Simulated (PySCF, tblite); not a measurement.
# C₃H₆O₂: protonation, NMR shifts, part 2 of 3

tblite 0.8.0 and PySCF 2.14.0. Atoms count from 0. The steps go on from the part before.

### 12 Single point (C₃H₆O₂): wB97X-D3(BJ)/def2-TZVP in water

Geometry: PBE0-D3(BJ)/def2-SVP.

What the job is given:

```
{"job": {"kind": "sp", "xc": "wB97X", "basis": "def2-TZVP", "d3": "d3bj", "grid": 2, "solvent": "water"}, "charge": 0, "multiplicity": 1}
C     -1.212789     0.623907    -0.071848
C     -0.444026    -0.660372     0.139414
O      0.809852    -0.424560     0.789299
C      1.824502    -0.051339     0.016127
O      1.787003     0.102065    -1.171361
H     -0.682904     1.283668    -0.773233
H     -1.355009     1.156184     0.880227
H     -2.204409     0.402283    -0.493843
H     -0.258434    -1.168983    -0.818589
H     -0.981742    -1.345331     0.808920
H      2.727445     0.093418     0.646087
```

What it wrote:

```text
final grid: 88272 points
cycle   1  E = -268.5838441348  dE = -7.634e-04  |g| = 2.824e-02  |ddm| = 1.147e-01
cycle   2  E = -268.5838560083  dE = -1.187e-05  |g| = 3.227e-02  |ddm| = 4.318e-02
cycle   3  E = -268.5840269892  dE = -1.710e-04  |g| = 3.829e-03  |ddm| = 1.561e-02
cycle   4  E = -268.5840331377  dE = -6.149e-06  |g| = 2.285e-03  |ddm| = 1.080e-02
cycle   5  E = -268.5840343329  dE = -1.195e-06  |g| = 4.260e-04  |ddm| = 2.966e-03
cycle   6  E = -268.5840344032  dE = -7.024e-08  |g| = 1.045e-04  |ddm| = 8.574e-04
cycle   7  E = -268.5840344099  dE = -6.673e-09  |g| = 4.202e-05  |ddm| = 2.792e-04
converged SCF energy = -268.5840344099
```

It took 6.6 s on 1 thread of Arm Neoverse V1, shared host; peak memory 0.76 GiB.

### 13 Single point (C3H7O2+, CC/[O+]=C\O): wB97X-D3(BJ)/def2-TZVP in water

Geometry: PBE0-D3(BJ)/def2-SVP.

What the job is given:

```
{"job": {"kind": "sp", "xc": "wB97X", "basis": "def2-TZVP", "d3": "d3bj", "grid": 2, "solvent": "water"}, "charge": 1, "multiplicity": 1}
C     -1.421677     0.568038     0.102279
C     -0.476783    -0.595431     0.016629
O      0.820574    -0.220091     0.650317
C      1.834309     0.124284     0.016216
O      1.845050     0.169241    -1.259244
H     -1.091350     1.416437    -0.513730
H     -1.562387     0.896774     1.141129
H     -2.397708     0.235051    -0.281557
H     -0.261519    -0.920379    -1.009276
H     -0.790482    -1.450506     0.627342
H      2.722390     0.390392     0.612052
H      2.698153     0.445611    -1.639332
```

What it wrote:

```text
final grid: 93648 points
cycle   1  E = -268.9945736518  dE = -1.508e-03  |g| = 2.231e-02  |ddm| = 1.351e-01
cycle   2  E = -268.9946978598  dE = -1.242e-04  |g| = 1.889e-02  |ddm| = 3.912e-02
cycle   3  E = -268.9947619736  dE = -6.411e-05  |g| = 5.077e-03  |ddm| = 1.100e-02
cycle   4  E = -268.9947720834  dE = -1.011e-05  |g| = 1.739e-03  |ddm| = 9.601e-03
cycle   5  E = -268.9947730513  dE = -9.679e-07  |g| = 8.088e-04  |ddm| = 2.446e-03
cycle   6  E = -268.9947731961  dE = -1.448e-07  |g| = 1.682e-04  |ddm| = 6.981e-04
cycle   7  E = -268.9947732112  dE = -1.513e-08  |g| = 7.213e-05  |ddm| = 3.094e-04
cycle   8  E = -268.9947732132  dE = -1.988e-09  |g| = 1.301e-05  |ddm| = 1.132e-04
converged SCF energy = -268.9947732132
```

It took 8.1 s on 1 thread of Arm Neoverse V1, shared host; peak memory 0.76 GiB.

### 14 Single point (C₃H₆O₂): wB97X-D3(BJ)/def2-TZVP in 1,4-dioxane

Geometry: PBE0-D3(BJ)/def2-SVP.

What the job is given:

```
{"job": {"kind": "sp", "xc": "wB97X", "basis": "def2-TZVP", "d3": "d3bj", "grid": 2, "solvent": "1,4-dioxane"}, "charge": 0, "multiplicity": 1}
C     -1.212789     0.623907    -0.071848
C     -0.444026    -0.660372     0.139414
O      0.809852    -0.424560     0.789299
C      1.824502    -0.051339     0.016127
O      1.787003     0.102065    -1.171361
H     -0.682904     1.283668    -0.773233
H     -1.355009     1.156184     0.880227
H     -2.204409     0.402283    -0.493843
H     -0.258434    -1.168983    -0.818589
H     -0.981742    -1.345331     0.808920
H      2.727445     0.093418     0.646087
```

What it wrote:

```text
final grid: 88272 points
cycle   1  E = -268.5797023410  dE = -1.568e-04  |g| = 1.396e-02  |ddm| = 5.559e-02
cycle   2  E = -268.5796931599  dE =  9.181e-06  |g| = 1.725e-02  |ddm| = 1.895e-02
cycle   3  E = -268.5797415935  dE = -4.843e-05  |g| = 1.496e-03  |ddm| = 8.062e-03
cycle   4  E = -268.5797423161  dE = -7.227e-07  |g| = 9.597e-04  |ddm| = 3.278e-03
cycle   5  E = -268.5797425319  dE = -2.157e-07  |g| = 2.136e-04  |ddm| = 1.281e-03
cycle   6  E = -268.5797425477  dE = -1.580e-08  |g| = 4.953e-05  |ddm| = 4.061e-04
cycle   7  E = -268.5797425490  dE = -1.362e-09  |g| = 1.731e-05  |ddm| = 1.234e-04
converged SCF energy = -268.5797425490
```

Wall time 6.7 s (1 thread of Arm Neoverse V1, shared host); peak memory 0.73 GiB.

### 15 Single point (C₃H₇O₂+, CC/[O+]=C\O): wB97X-D3(BJ)/def2-TZVP in 1,4-dioxane

Geometry: PBE0-D3(BJ)/def2-SVP.

What the job is given:

```
{"job": {"kind": "sp", "xc": "wB97X", "basis": "def2-TZVP", "d3": "d3bj", "grid": 2, "solvent": "1,4-dioxane"}, "charge": 1, "multiplicity": 1}
C     -1.421677     0.568038     0.102279
C     -0.476783    -0.595431     0.016629
O      0.820574    -0.220091     0.650317
C      1.834309     0.124284     0.016216
O      1.845050     0.169241    -1.259244
H     -1.091350     1.416437    -0.513730
H     -1.562387     0.896774     1.141129
H     -2.397708     0.235051    -0.281557
H     -0.261519    -0.920379    -1.009276
H     -0.790482    -1.450506     0.627342
H      2.722390     0.390392     0.612052
H      2.698153     0.445611    -1.639332
```

What it wrote:

```text
final grid: 93648 points
cycle   1  E = -268.9488783036  dE = -3.389e-04  |g| = 1.060e-02  |ddm| = 6.851e-02
cycle   2  E = -268.9488969292  dE = -1.863e-05  |g| = 9.673e-03  |ddm| = 1.666e-02
cycle   3  E = -268.9489127937  dE = -1.586e-05  |g| = 2.130e-03  |ddm| = 5.031e-03
cycle   4  E = -268.9489141725  dE = -1.379e-06  |g| = 7.757e-04  |ddm| = 3.200e-03
cycle   5  E = -268.9489143590  dE = -1.865e-07  |g| = 3.701e-04  |ddm| = 1.053e-03
cycle   6  E = -268.9489143891  dE = -3.006e-08  |g| = 7.808e-05  |ddm| = 3.129e-04
cycle   7  E = -268.9489143919  dE = -2.828e-09  |g| = 3.182e-05  |ddm| = 1.224e-04
converged SCF energy = -268.9489143919
```

Wall time 7.4 s (1 thread of Arm Neoverse V1, shared host); peak memory 0.76 GiB.

### 16 Relaxing the molecule with GFN2-xTB

This step treats C3H7O2+, `CC[OH+]C=O`.

What the job is given:

```
{"job": {"kind": "relax", "xc": "GFN2-xTB", "basis": "xTB"}, "charge": 1, "multiplicity": 1}
C     -1.196500     0.617800    -0.077100
C     -0.454800    -0.651700     0.116400
O      0.827300    -0.432200     0.792500
C      1.822000    -0.036700    -0.004500
O      1.783800     0.098200    -1.160000
H     -0.693900     1.281900    -0.782000
H     -1.354600     1.162000     0.869200
H     -2.193000     0.411300    -0.488800
H     -0.249400    -1.175800    -0.819800
H     -0.991100    -1.348000     0.814200
H      2.720500     0.089500     0.639200
H      0.841400    -0.534300     1.773000
```

What it wrote:

```text
step      E/eV     max force
  0    -478.95291    3.477
  1    -479.13896    1.345
  2    -479.16537    1.773
  3    -479.20079    0.512
  4    -479.21514    0.386
  5    -479.22578    0.452
  6    -479.23373    0.312
  7    -479.23989    0.259
  8    -479.24447    0.233
  9    -479.24788    0.163
 10    -479.25088    0.195
 11    -479.25459    0.209
 12    -479.25940    0.286
 13    -479.26505    0.318
 14    -479.27132    0.241
 15    -479.27620    0.163
 16    -479.27930    0.170
 17    -479.28146    0.184
 18    -479.28314    0.217
 19    -479.28480    0.140
 20    -479.28678    0.141
 21    -479.29032    0.149
 22    -479.29227    0.153
 23    -479.29404    0.127
 24    -479.29514    0.114
 25    -479.29645    0.083
 26    -479.29771    0.111
 27    -479.29859    0.077
 28    -479.29904    0.059
 29    -479.29942    0.050
 30    -479.29992    0.075
 31    -479.30047    0.086
 32    -479.30092    0.060
 33    -479.30129    0.053
 34    -479.30168    0.061
 35    -479.30214    0.092
 36    -479.30260    0.081
 37    -479.30293    0.041
 38    -479.30308    0.034
 39    -479.30328    0.040
 40    -479.30350    0.044
 41    -479.30375    0.045
 42    -479.30404    0.055
 43    -479.30445    0.073
 44    -479.30508    0.084
 45    -479.30591    0.078
 46    -479.30680    0.097
 47    -479.30771    0.100
 48    -479.30876    0.084
 49    -479.30996    0.081
 50    -479.31104    0.092
 51    -479.31179    0.098
 52    -479.31222    0.172
 53    -479.31249    0.167
 54    -479.31314    0.076
 55    -479.31370    0.100
 56    -479.31403    0.114
 57    -479.31424    0.069
 58    -479.31440    0.050
 59    -479.31453    0.031
 60    -479.31466    0.017
 61    -479.31469    0.018
 62    -479.31471    0.019
 63    -479.31474    0.018
 64    -479.31476    0.017
 65    -479.31479    0.011
 66    -479.31480    0.011
 67    -479.31483    0.014
 68    -479.31485    0.016
 69    -479.31487    0.018
 70    -479.31489    0.014
 71    -479.31490    0.011
 72    -479.31492    0.013
 73    -479.31495    0.014
 74    -479.31498    0.014
 75    -479.31501    0.013
 76    -479.31503    0.012
 77    -479.31504    0.015
 78    -479.31505    0.017
 79    -479.31506    0.013
 80    -479.31507    0.007
```

Step by step: (not every step is listed)

```tsv
step	energy from step 0 (eV)	largest force (eV/Å)
0	0.0000	3.4770
1	-0.1861	1.3452
2	-0.2125	1.7727
3	-0.2479	0.5119
4	-0.2622	0.3859
5	-0.2729	0.4522
6	-0.2808	0.3118
7	-0.2870	0.2593
8	-0.2916	0.2328
14	-0.3184	0.2408
20	-0.3339	0.1410
26	-0.3448	0.1108
32	-0.3480	0.0598
38	-0.3502	0.0342
44	-0.3522	0.0837
50	-0.3581	0.0923
56	-0.3611	0.1143
62	-0.3618	0.0193
68	-0.3619	0.0163
74	-0.3621	0.0140
75	-0.3621	0.0132
76	-0.3621	0.0121
77	-0.3621	0.0153
78	-0.3621	0.0171
79	-0.3622	0.0132
80	-0.3622	0.0068
```

Distances of close pairs at the start and the end, largest changes first:

```tsv
bond	before (Å)	after (Å)	change (Å)
O2–C3	1.335	1.476	+0.142
C1–H9	1.122	1.092	-0.031
C0–C1	1.483	1.508	+0.025
C1–O2	1.466	1.488	+0.022
C3–H10	1.112	1.093	-0.020
C0–H6	1.103	1.088	-0.015
C0–H7	1.098	1.087	-0.011
C3–O4	1.164	1.158	-0.006
```

The next job starts from the end point, and lists it.

### 17 Vibrational analysis with GFN2-xTB

What the job is given:

```
{"job": {"kind": "ir", "xc": "GFN2-xTB", "basis": "xTB"}, "charge": 1, "multiplicity": 1}
C     -1.281872     0.612856     0.041539
C     -0.484515    -0.666295     0.072727
O      0.814347    -0.462091     0.769749
C      2.021513    -0.178533    -0.031413
O      2.004670    -0.342186    -1.177247
H     -0.767100     1.394119    -0.513101
H     -1.513921     0.967705     1.043882
H     -2.225429     0.419780    -0.462761
H     -0.232907    -1.021206    -0.928564
H     -0.987908    -1.458857     0.629756
H      2.815124     0.119341     0.658416
H      0.699782     0.097376     1.569274
```

What it wrote:

```text
mode    cm-1     km/mol
  1      39.4      7.88
  2     192.8     12.27
  3     201.9      7.94
  4     269.3      5.01
  5     368.9     38.39
  6     488.8    204.45
  7     655.7     41.22
  8     677.5    209.46
  9     784.9     72.45
 10     830.0     25.64
 11     915.2      4.50
 12     991.3     45.76
 13    1054.8    107.97
 14    1100.9      9.37
 15    1171.5     70.26
 16    1209.2     15.13
 17    1236.7     12.49
 18    1278.5      7.98
 19    1401.6     36.33
 20    1418.5     10.56
 21    1461.4      9.01
 22    1466.4     27.39
 23    1918.2    309.32
 24    2942.1      4.19
 25    3005.7      1.36
 26    3011.9      5.86
 27    3044.7      2.49
 28    3056.0      3.14
 29    3066.9      4.45
 30    3199.7    137.25
ZPE 253.970  H(298)-E 273.493  G(298)-E 176.567 kJ/mol  S 325.09 J/(mol K)
```

Which atoms move in the most intense modes:

```tsv
cm⁻¹	km/mol	atoms
489	204.4	O2 43 %, H11 32 %
678	209.5	C3 51 %, O2 20 %, H11 13 %
785	72.5	O2 32 %, C1 31 %
991	45.8	H7 39 %, C0 25 %, C1 18 %
1055	108.0	H11 44 %, H8 10 %
1172	70.3	H11 30 %, C1 16 %, H6 13 %, C0 11 %
1918	309.3	C3 51 %, O4 45 %
3200	137.2	H11 94 %
```

### 18 Optimising the geometry at PBE0-D3(BJ)/def2-SVP

This step treats C3H7O2+, `CC[OH+]C=O`.

Settings changed since step 17:

```diff
@@ -1,2 +1,2 @@
-{"job": {"kind": "ir", "xc": "GFN2-xTB", "basis": "xTB"}, "charge": 1, "multiplicity": 1}
+{"job": {"xc": "PBE0", "basis": "def2-SVP", "d3": "d3bj", "grid": 1, "kind": "geom"}, "charge": 1, "multiplicity": 1}
 C     -1.281872     0.612856     0.041539
```

What it wrote:

```text
step   0  E = -268.16709452  max force = 0.020152
step   1  E = -268.16979968  max force = 0.003666
step   2  E = -268.16995388  max force = 0.002319
step   3  E = -268.17000650  max force = 0.000892
step   4  E = -268.17004088  max force = 0.000595
step   5  E = -268.17004953  max force = 0.000192
optimisation converged
```

Run time: 19 s. Hardware: 1 thread of Arm Neoverse V1, shared host.

Along the way:

```tsv
step	energy from step 0 (eV)	largest force component (eV/Å)
0	0.0000	1.0363
1	-0.0736	0.1885
2	-0.0778	0.1192
3	-0.0792	0.0459
4	-0.0802	0.0306
5	-0.0804	0.0099
```

Distances of close pairs at the start and the end, largest changes first:

```tsv
bond	before (Å)	after (Å)	change (Å)
C1–O2	1.488	1.521	+0.033
C0–H7	1.087	1.102	+0.015
C0–C1	1.508	1.494	-0.013
C3–H10	1.093	1.105	+0.012
C0–H6	1.088	1.100	+0.012
C0–H5	1.088	1.099	+0.011
C1–H9	1.092	1.097	+0.006
O2–H11	0.983	0.977	-0.005
```

The end geometry stands in the next job.

```tsv
at the end point	value
point group (found at 0.08 Å tolerance)	C1
rotational constants (GHz, main isotopes)	10.877, 3.043, 2.746
```

### 19 Harmonic vibrations (C3H7O2+, CC[OH+]C=O): PBE0-D3(BJ)/def2-SVP

What the job is given:

```
{"job": {"xc": "PBE0", "basis": "def2-SVP", "d3": "d3bj", "grid": 2, "kind": "hessian"}, "charge": 1, "multiplicity": 1}
C     -1.340119     0.603578    -0.008711
C     -0.511795    -0.639394     0.036797
O      0.808569    -0.377667     0.744718
C      2.072276    -0.123715     0.025518
O      2.088622    -0.242122    -1.127972
H     -0.861003     1.400589    -0.594318
H     -1.600278     0.975658     0.993364
H     -2.285733     0.345840    -0.511924
H     -0.181970    -1.000924    -0.944892
H     -0.940211    -1.467235     0.616006
H      2.847444     0.139118     0.767917
H      0.762848    -0.122343     1.686953
```

What it wrote:

```text
coarse grid: 9776 points
cycle   1  E = -267.9727238990  dE =  9.128e-01  |g| = 8.122e-01  |ddm| = 3.315e+00
cycle   2  E = -267.4135633419  dE =  5.592e-01  |g| = 1.882e+00  |ddm| = 1.952e+00
cycle   3  E = -268.1130651393  dE = -6.995e-01  |g| = 1.783e-01  |ddm| = 1.387e+00
cycle   4  E = -268.1176617847  dE = -4.597e-03  |g| = 9.158e-02  |ddm| = 1.647e-01
cycle   5  E = -268.1191597814  dE = -1.498e-03  |g| = 1.804e-02  |ddm| = 6.118e-02
cycle   6  E = -268.1192273604  dE = -6.758e-05  |g| = 3.831e-03  |ddm| = 1.591e-02
cycle   7  E = -268.1192306365  dE = -3.276e-06  |g| = 9.220e-04  |ddm| = 3.370e-03
final grid: 93648 points
cycle   8  E = -268.1700510414  dE = -1.185e-05  |g| = 1.263e-02  |ddm| = 2.128e-02
cycle   9  E = -268.1699985515  dE =  5.249e-05  |g| = 2.099e-02  |ddm| = 2.134e-02
cycle  10  E = -268.1700809673  dE = -8.242e-05  |g| = 3.033e-03  |ddm| = 1.409e-02
cycle  11  E = -268.1700827623  dE = -1.795e-06  |g| = 3.742e-04  |ddm| = 2.073e-03
cycle  12  E = -268.1700827885  dE = -2.626e-08  |g| = 1.094e-04  |ddm| = 3.450e-04
cycle  13  E = -268.1700827911  dE = -2.563e-09  |g| = 1.847e-05  |ddm| = 9.023e-05
cycle  14  E = -268.1700827912  dE = -7.941e-11  |g| = 5.673e-06  |ddm| = 2.161e-05
converged SCF energy = -268.1700827912

mode    cm-1
  1      33.8
  2     167.9
  3     221.1
  4     293.8
  5     353.6
  6     401.9
  7     630.4
  8     699.2
  9     775.6
 10     817.9
 11     968.4
 12     979.3
 13    1125.7
 14    1147.2
 15    1277.3
 16    1339.0
 17    1366.1
 18    1393.5
 19    1404.6
 20    1454.0
 21    1468.1
 22    1474.9
 23    2026.1
 24    3070.5
 25    3144.1
 26    3163.8
 27    3167.7
 28    3186.0
 29    3228.0
 30    3709.6
ZPE 266.105  H(298)-E 285.753  G(298)-E 188.354 kJ/mol  S 326.68 J/(mol K)
```

Wall time 2.3 min (1 thread of Arm Neoverse V1, shared host); peak memory 1.6 GiB.

Zero-point energy 266.11 kJ/mol (xTB gave 253.97).

### 20 Single point (C₃H₇O₂+, CC[OH+]C=O): wB97X-D3(BJ)/def2-TZVP

Geometry: PBE0-D3(BJ)/def2-SVP.

Settings changed since step 19:

```diff
@@ -1,2 +1,2 @@
-{"job": {"xc": "PBE0", "basis": "def2-SVP", "d3": "d3bj", "grid": 2, "kind": "hessian"}, "charge": 1, "multiplicity": 1}
+{"job": {"kind": "sp", "xc": "wB97X", "basis": "def2-TZVP", "d3": "d3bj", "grid": 2}, "charge": 1, "multiplicity": 1}
 C     -1.340119     0.603578    -0.008711
```

What it wrote:

```text
coarse grid: 9776 points
cycle   1  E = -268.6846759571  dE =  1.093e+00  |g| = 8.878e-01  |ddm| = 2.343e+00
cycle   2  E = -268.5481577307  dE =  1.365e-01  |g| = 1.348e+00  |ddm| = 1.108e+00
cycle   3  E = -268.8606608165  dE = -3.125e-01  |g| = 1.147e-01  |ddm| = 6.066e-01
cycle   4  E = -268.8625322399  dE = -1.871e-03  |g| = 5.981e-02  |ddm| = 7.971e-02
cycle   5  E = -268.8631617622  dE = -6.295e-04  |g| = 1.480e-02  |ddm| = 3.898e-02
cycle   6  E = -268.8632120416  dE = -5.028e-05  |g| = 3.848e-03  |ddm| = 1.178e-02
cycle   7  E = -268.8632201947  dE = -8.153e-06  |g| = 1.397e-03  |ddm| = 6.046e-03
final grid: 93648 points
cycle   8  E = -268.8600737070  dE = -4.759e-05  |g| = 6.813e-03  |ddm| = 2.580e-02
cycle   9  E = -268.8600722519  dE =  1.455e-06  |g| = 7.587e-03  |ddm| = 5.537e-03
cycle  10  E = -268.8600811588  dE = -8.907e-06  |g| = 6.306e-04  |ddm| = 3.124e-03
cycle  11  E = -268.8600812098  dE = -5.105e-08  |g| = 4.607e-04  |ddm| = 4.551e-04
cycle  12  E = -268.8600812467  dE = -3.689e-08  |g| = 7.314e-05  |ddm| = 2.452e-04
cycle  13  E = -268.8600812485  dE = -1.757e-09  |g| = 2.874e-05  |ddm| = 6.788e-05
converged SCF energy = -268.8600812485
```

Wall time 8.3 s (1 thread of Arm Neoverse V1, shared host); peak memory 0.66 GiB.

### 21 Single point (C3H7O2+, CC[OH+]C=O): wB97X-D3(BJ)/def2-TZVP in water

Geometry: PBE0-D3(BJ)/def2-SVP.

Settings changed since step 20:

```diff
@@ -1,2 +1,2 @@
-{"job": {"kind": "sp", "xc": "wB97X", "basis": "def2-TZVP", "d3": "d3bj", "grid": 2}, "charge": 1, "multiplicity": 1}
+{"job": {"kind": "sp", "xc": "wB97X", "basis": "def2-TZVP", "d3": "d3bj", "grid": 2, "solvent": "water"}, "charge": 1, "multiplicity": 1}
 C     -1.340119     0.603578    -0.008711
```

What it wrote:

```text
final grid: 93648 points
cycle   1  E = -268.9678791843  dE = -2.821e-03  |g| = 6.213e-02  |ddm| = 2.155e-01
cycle   2  E = -268.9676529957  dE =  2.262e-04  |g| = 7.796e-02  |ddm| = 7.605e-02
cycle   3  E = -268.9686418646  dE = -9.889e-04  |g| = 5.449e-03  |ddm| = 3.291e-02
cycle   4  E = -268.9686543727  dE = -1.251e-05  |g| = 2.033e-03  |ddm| = 1.337e-02
cycle   5  E = -268.9686555268  dE = -1.154e-06  |g| = 8.112e-04  |ddm| = 3.435e-03
cycle   6  E = -268.9686556572  dE = -1.304e-07  |g| = 1.898e-04  |ddm| = 6.771e-04
cycle   7  E = -268.9686556677  dE = -1.047e-08  |g| = 6.469e-05  |ddm| = 2.564e-04
cycle   8  E = -268.9686556697  dE = -2.025e-09  |g| = 1.311e-05  |ddm| = 1.374e-04
converged SCF energy = -268.9686556697
```

Wall time 8.4 s (1 thread of Arm Neoverse V1, shared host); peak memory 0.77 GiB.

### 22 Single point (C₃H₇O₂+, CC[OH+]C=O): wB97X-D3(BJ)/def2-TZVP in 1,4-dioxane

Geometry: PBE0-D3(BJ)/def2-SVP.

Settings changed since step 21:

```diff
@@ -1,2 +1,2 @@
-{"job": {"kind": "sp", "xc": "wB97X", "basis": "def2-TZVP", "d3": "d3bj", "grid": 2, "solvent": "water"}, "charge": 1, "multiplicity": 1}
+{"job": {"kind": "sp", "xc": "wB97X", "basis": "def2-TZVP", "d3": "d3bj", "grid": 2, "solvent": "1,4-dioxane"}, "charge": 1, "multiplicity": 1}
 C     -1.340119     0.603578    -0.008711
```

What it wrote:

```text
final grid: 93648 points
cycle   1  E = -268.9177347274  dE = -5.151e-04  |g| = 3.087e-02  |ddm| = 1.033e-01
cycle   2  E = -268.9176236243  dE =  1.111e-04  |g| = 4.191e-02  |ddm| = 3.401e-02
cycle   3  E = -268.9179102825  dE = -2.867e-04  |g| = 1.811e-03  |ddm| = 1.734e-02
cycle   4  E = -268.9179114157  dE = -1.133e-06  |g| = 7.821e-04  |ddm| = 3.766e-03
cycle   5  E = -268.9179115886  dE = -1.729e-07  |g| = 3.387e-04  |ddm| = 1.376e-03
cycle   6  E = -268.9179116117  dE = -2.304e-08  |g| = 8.380e-05  |ddm| = 2.879e-04
cycle   7  E = -268.9179116134  dE = -1.745e-09  |g| = 2.728e-05  |ddm| = 9.081e-05
converged SCF energy = -268.9179116134
```

Wall time 7.7 s (1 thread of Arm Neoverse V1, shared host); peak memory 0.77 GiB.

### 23 Protonation: wB97X-D3(BJ)/def2-TZVP

This step combines the energies above: geometries from PBE0-D3(BJ)/def2-SVP, zero-point and thermal terms from PBE0-D3(BJ)/def2-SVP.

What the job is given:

```
{"job": {"kind": "pa", "geom": {"xc": "PBE0", "basis": "def2-SVP", "d3": "d3bj", "grid": 1}, "hess": 1, "level": {"xc": "wB97X", "basis": "def2-TZVP", "d3": "d3bj", "solvents": ["water", "1,4-dioxane"]}}, "charge": 0, "multiplicity": 1}
C     -1.212789     0.623907    -0.071848
C     -0.444026    -0.660372     0.139414
O      0.809852    -0.424560     0.789299
C      1.824502    -0.051339     0.016127
O      1.787003     0.102065    -1.171361
H     -0.682904     1.283668    -0.773233
H     -1.355009     1.156184     0.880227
H     -2.204409     0.402283    -0.493843
H     -0.258434    -1.168983    -0.818589
H     -0.981742    -1.345331     0.808920
H      2.727445     0.093418     0.646087
```

Output (the driver's rows laid out field by field):

```text
protonation site by site, wB97X-D3(BJ)/def2-TZVP // PBE0-D3(BJ)/def2-SVP

row 1
  formula                 C3H7O2
  charge                  1
  multiplicity            1
  smiles                  CC/[O+]=C\O
  kept                    yes
  pieces                  1
  point_group             C1
  atom                    4
  element                 O
  electronic              833.98
  enthalpy                806.14
  free_energy             776.94
  solution                water 1021.36, 1,4-dioxane 912.22
  share_gas               1.0
  share_solution          water 1.0, 1,4-dioxane 1.0

row 2
  formula                 C3H7O2
  charge                  1
  multiplicity            1
  smiles                  CC[OH+]C=O
  kept                    yes
  pieces                  1
  point_group             C1
  atom                    2
  element                 O
  electronic              744.99
  enthalpy                722.36
  free_energy             695.06
  solution                water 959.89, 1,4-dioxane 837.93
  share_gas               4.521e-15
  share_solution          water 1.702e-11, 1,4-dioxane 9.66e-14
```

It took 8.8 min on 1 thread of Arm Neoverse V1, shared host; peak memory 0.77 GiB.

Energy given off on adding a proton (kJ/mol, gas phase, 298 K for the thermal columns):

```tsv
site	product	electronic	enthalpy	free energy
O4	CC/[O+]=C\O	834.0	806.1	776.9
O2	CC[OH+]C=O	745.0	722.4	695.1
```

Free energies in a continuum (kJ/mol, same sign; the bare proton is left unsolvated, so these are no solution acidities or basicities): 1,4-dioxane: O4 912.2, O2 837.9; water: O4 1021.4, O2 959.9.

[end of part 2 of 3]
